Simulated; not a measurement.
This script for a relaxed scan of one distance of CH₄FSi, SMILES FC[SiH2] with the program's Python interface holds a mistake.

The script, `run_relaxed_scan.py`:
```python
"""One bond of CH4FSi held at set lengths while the rest relaxes."""

from dataclasses import dataclass
import logging
import sys
import warnings

import dft as az
import numpy as np

logging.basicConfig(stream=sys.stdout, format="[%(levelname)s] %(message)s")
log = logging.getLogger("run")
log.setLevel(logging.INFO)


@dataclass(frozen=True)
class Settings:
    basis: str = "def2-SVP"
    xc: str = "PBE0"


cfg = Settings()

warnings.simplefilter("ignore", az.DeckWarning)

system = (
    az.Crystal.molecule()
    .atom("F", (-1.5312, 0.5803, 0.8496))
    .atom("C", (-0.7786, -0.0938, -0.0925))
    .atom("Si", (1.0043, -0.1476, 0.4579))
    .atom("H", (-0.8486, 0.4317, -1.067))
    .atom("H", (-1.163, -1.1287, -0.2017))
    .atom("H", (1.8034, -0.8662, -0.5456))
    .atom("H", (1.5138, 1.2244, 0.5992))
)

base = system.calculation()
base = base.basis(gaussian=cfg.basis)
base = base.functional(cfg.xc)
base = base.spin("collinear", total=1)
symbols = [site.symbol for site in system.cartesian_sites]
pairs = [(0, 1), (1, 2), (1, 3), (1, 4), (2, 5), (2, 6)]
print("held (A)   E (eV)        ", "  ".join(f"{symbols[i]}{i}-{symbols[j]}{j}" for i, j in pairs))
for length in [1.35, 1.47, 1.59, 1.76, 1.98]:
    r = base.relax(constraints=[az.DistanceConstraint((2, 5), at=length)], force_tolerance=0.02, max_steps=60).run().report()
    xyz = np.array(r["positions_ang"])
    print(f"{length:6.2f} {r['free_energy_ev']:14.5f}  ", "  ".join(f"{np.linalg.norm(xyz[i] - xyz[j]):.3f}" for i, j in pairs))
```

Running `python run_relaxed_scan.py` prints:
```text
held (A)   E (eV)         F0-C1  C1-Si2  C1-H3  C1-H4  Si2-H5  Si2-H6
Traceback (most recent call last):
  File "run_relaxed_scan.py", line 45, in <module>
    r = base.relax(constraints=[az.DistanceConstraint((2, 5), at=length)], force_tolerance=0.02, max_steps=60).run().report()
TypeError: 'dict' object is not callable
```

What is wrong, and how is it mended?

The fault: report is a dict, not a method. The correction:

```diff
--- before
+++ after
@@ -44,3 +44,3 @@
 for length in [1.35, 1.47, 1.59, 1.76, 1.98]:
-    r = base.relax(constraints=[az.DistanceConstraint((2, 5), at=length)], force_tolerance=0.02, max_steps=60).run().report()
+    r = base.relax(constraints=[az.DistanceConstraint((2, 5), at=length)], force_tolerance=0.02, max_steps=60).run().report
     xyz = np.array(r["positions_ang"])
```

The mended script runs so:

```console
$ python run_relaxed_scan.py
held (A)   E (eV)         F0-C1  C1-Si2  C1-H3  C1-H4  Si2-H5  Si2-H6
  1.35   -11681.76732   1.376  1.908  1.107  1.105  1.350  1.495
  1.47   -11681.99832   1.376  1.909  1.107  1.105  1.470  1.496
  1.59   -11681.94065   1.376  1.909  1.107  1.105  1.590  1.496
  1.76   -11681.59084   1.375  1.910  1.107  1.104  1.760  1.497
  1.98   -11680.93992   1.375  1.911  1.107  1.104  1.980  1.499
```

What to keep in mind:
- Total energies depend on the basis set; only differences at equal settings carry meaning.
- The energies are electronic: no zero-point or thermal terms, and the basis set is short of its limit.
- The species is open-shell (spin multiplicity 2).
- The script silences the warnings on its input, which a real study should read.
- The whole script took 48 s on 1 thread of Intel(R) Xeon(R) 6975P-C (Granite Rapids) (shared host), peak memory 0.24 GiB.
